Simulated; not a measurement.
**Molecular dynamics of CH10Si2**

Input:

```yaml
crystal:
  periodic: [false, false, false]
  atoms:
    - { symbol: Si, position_ang: [-0.217096, -0.045979, 0.149582] }
    - { symbol: C, position_ang: [0.301408, 0.113582, 2.259946] }
    - { symbol: H, position_ang: [-0.2961, 0.234114, 3.176031] }
    - { symbol: H, position_ang: [0.825306, -0.844616, 2.307356] }
    - { symbol: H, position_ang: [0.996841, 0.952354, 2.178043] }
    - { symbol: H, position_ang: [1.287284, -0.169004, -0.008828] }
    - { symbol: H, position_ang: [-0.513932, 1.135014, -0.711778] }
    - { symbol: H, position_ang: [-0.712654, -1.391177, -0.237815] }
    - { symbol: Si, position_ang: [-2.776002, 0.426637, 0.878853] }
    - { symbol: H, position_ang: [-3.332412, 0.097589, -0.474305] }
    - { symbol: H, position_ang: [-3.582651, -0.369349, 1.865193] }
    - { symbol: H, position_ang: [-3.122158, 1.866361, 1.126557] }
    - { symbol: H, position_ang: [-0.882833, 0.215373, 1.646165] }
basis:
  gaussian: { orbitals: "6-31G*" }
hamiltonian:
  xc: pbe0
  dispersion: d4
md:
  timestep: 0.5
  n_steps: 143
  ensemble: nve
  temperature: 100.0
  initial_velocities: maxwell_boltzmann
  seed: 11185
```

Launched with:

```bash
$ dft run input.yaml --threads 1 --pin off --max-ram 2048MiB --backend cpu --events-out ev --progress --plain --runs-dir out
```

It starts at the highest image of a converged band. Of that band: Neighbouring images differ by up to 2.8 eV, so the band resolves the path poorly. A vibrational analysis at the climbing image gives one clearly imaginary mode, 1482i cm⁻¹: a first-order saddle point.

Output, in part (step lines, the closing report, with atoms numbered from 0):

```
md step     0: t =     0.00 fs  T =   100.0 K  F+E_penalty+E_count = -16942.14310608 eV  E_kin = 0.142186 eV  conserved = -16942.00092008 eV  (24 SCF iters)
md step     1: t =     0.50 fs  T =    99.0 K  F+E_penalty+E_count = -16942.14163170 eV  E_kin = 0.140724 eV  conserved = -16942.00090804 eV  (23 SCF iters)
md step     2: t =     1.00 fs  T =    96.0 K  F+E_penalty+E_count = -16942.13743744 eV  E_kin = 0.136561 eV  conserved = -16942.00087638 eV  (23 SCF iters)
md step     3: t =     1.50 fs  T =    91.6 K  F+E_penalty+E_count = -16942.13102175 eV  E_kin = 0.130191 eV  conserved = -16942.00083101 eV  (23 SCF iters)
md step     4: t =     2.00 fs  T =    86.0 K  F+E_penalty+E_count = -16942.12310289 eV  E_kin = 0.122324 eV  conserved = -16942.00077904 eV  (22 SCF iters)
md step     5: t =     2.50 fs  T =    80.0 K  F+E_penalty+E_count = -16942.11450528 eV  E_kin = 0.113777 eV  conserved = -16942.00072798 eV  (22 SCF iters)
md step     6: t =     3.00 fs  T =    74.1 K  F+E_penalty+E_count = -16942.10604152 eV  E_kin = 0.105357 eV  conserved = -16942.00068409 eV  (23 SCF iters)
md step     7: t =     3.50 fs  T =    68.8 K  F+E_penalty+E_count = -16942.09841189 eV  E_kin = 0.097760 eV  conserved = -16942.00065165 eV  (23 SCF iters)
[... lines left out ...]
Total energy: -16945.41314929 eV, -622.7324472229 hartree
Atom 0 at    -0.874670    -0.068332    -0.829475 Å, force     0.524627    -0.359642    -0.001522 eV/Å
Atom 1 at     1.072989     0.234332     4.472477 Å, force     0.930887     0.350334     0.052226 eV/Å
Atom 2 at     2.037729     0.652344     4.762761 Å, force     0.137045     0.298659    -0.387956 eV/Å
Atom 3 at     1.245751    -0.666742     3.921836 Å, force     0.055978    -0.869194    -0.175692 eV/Å
Atom 4 at     0.502787     0.890232     3.844970 Å, force    -0.268163     0.697474    -0.283456 eV/Å
Atom 5 at     0.207010     0.234661     0.177257 Å, force     0.033866    -0.175338    -0.311553 eV/Å
Atom 6 at    -0.615680     0.711874    -2.045483 Å, force    -0.142699     0.625809    -0.193123 eV/Å
Atom 7 at    -0.675049    -1.448952    -1.381219 Å, force    -0.251320    -0.048899     0.415821 eV/Å
Atom 8 at    -2.595768     0.391164     0.657009 Å, force     0.356271    -0.314379     0.018858 eV/Å
Atom 9 at    -3.991333     0.706617     0.332210 Å, force    -0.351087    -0.065601    -0.279378 eV/Å
Atom 10 at    -2.492899    -0.781149     1.565944 Å, force    -0.202993    -0.064387     0.118398 eV/Å
Atom 11 at    -2.023363     1.529963     1.386254 Å, force     0.046566     0.402651     0.252074 eV/Å
Atom 12 at     0.577526     0.070149     5.397904 Å, force    -0.868978    -0.477489     0.775303 eV/Å
Dipole moment:    -0.122966     0.012493    -0.026605 e Å
```

The steps, from the saved trajectory:

```csv
time (fs),T (K),potential energy less start (eV),conserved less start (meV/atom)
0,100,0.000,0.00
2,86,0.020,0.01
4,64,0.051,0.02
6,58,0.059,0.02
8,67,0.047,0.02
10,93,0.011,0.03
12,166,-0.093,0.03
14,270,-0.242,-0.06
16,301,-0.286,0.05
18,465,-0.519,-0.04
20,653,-0.787,-0.04
22,805,-1.002,0.05
24,1077,-1.390,-0.04
26,1302,-1.710,-0.10
28,1478,-1.959,0.03
30,1746,-2.342,-0.14
32,1849,-2.487,0.02
34,2021,-2.732,0.00
36,2222,-3.019,-0.13
38,2287,-3.109,0.05
40,2418,-3.298,-0.12
42,2432,-3.316,-0.01
44,2462,-3.358,0.01
46,2539,-3.469,-0.12
48,2463,-3.360,0.01
50,2426,-3.308,-0.06
52,2369,-3.226,-0.04
54,2268,-3.082,0.03
56,2264,-3.077,-0.03
58,2256,-3.067,-0.03
60,2265,-3.079,-0.01
62,2296,-3.123,-0.06
64,2271,-3.086,0.03
66,2336,-3.180,-0.02
68,2397,-3.267,-0.09
70,2374,-3.233,0.03
```

The run went to its last step. The conserved energy stayed within 0.16 meV per atom of its start (net change -0.066 meV per atom), so the integration is sound. The kinetic energy rose, since the run started high on the potential surface and went downhill. It ends in pieces (CH4 + H6Si2), so much of that is their flight and rotation, not heat. A run of 0.071 ps of so small a system gives no equilibrium averages. The orbitals stay closed-shell, which can raise the energy where a bond breaks towards radicals; this wasn't checked here.

Between its relaxed ends the band would form Si1–Si9, C2–H13 and break Si1–C2, Si9–H13. These pairs go: Si1–Si9 2.70 → 2.32 Å, C2–H13 1.34 → 1.06 Å, Si1–C2 2.18 → 5.66 Å, Si9–H13 2.05 → 5.71 Å. In the last frame they stand as after the step (other bonds may differ from the relaxed reactants and products). Also parted: Si1–H13 1.66 → 6.40 Å. It ends as CH4 + H6Si2. Pairs count as bonded within 1.25 times the sum of covalent radii (0.12 Å more for H–H).

Last frame:

```xyz
13
Properties=species:S:1:pos:R:3
Si -0.875 -0.068 -0.830
C 1.073 0.234 4.473
H 2.038 0.652 4.763
H 1.246 -0.667 3.922
H 0.503 0.890 3.845
H 0.207 0.235 0.177
H -0.616 0.712 -2.046
H -0.675 -1.449 -1.381
Si -2.596 0.391 0.657
H -3.991 0.707 0.332
H -2.493 -0.781 1.566
H -2.023 1.530 1.386
H 0.578 0.070 5.398
```

Run time: 7 min on 1 thread of Arm Neoverse V2, on a shared host, peak memory 0.14 GiB.
